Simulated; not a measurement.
B20 (FeSi-type) RuSi, treated with HSE06 (plane waves, PAW).

Settings: plane-wave cutoff 520 eV, 6×6×6 k mesh, no spin polarisation, scalar-relativistic PAW data made under PBE.

Cell (relaxed at this level):

```xyz
8
Lattice="4.6836 0.0000 0.0000 0.0000 4.6836 0.0000 0.0000 0.0000 4.6836" Properties=species:S:1:pos:R:3 pbc="T T T"
Si     0.7611     1.5807     3.1029
Si     3.1029     0.7611     1.5807
Si     3.9225     3.9225     3.9225
Si     1.5807     3.1029     0.7611
Ru     4.0810     2.9444     1.7392
Ru     1.7392     4.0810     2.9444
Ru     0.6026     0.6026     0.6026
Ru     2.9444     1.7392     4.0810
```

**Question.** What does this level give for the elastic constant C44, Voigt–Reuss–Hill bulk modulus, elastic constant C11 and elastic constant C12?

**Answer.** 
- elastic constant C44 = 166 GPa
- Voigt–Reuss–Hill bulk modulus = 241 GPa
- elastic constant C11 = 359 GPa
- elastic constant C12 = 183 GPa

Elastic constants are with the ions relaxed.

Cost on a shared machine: roughly 5 core-hours.
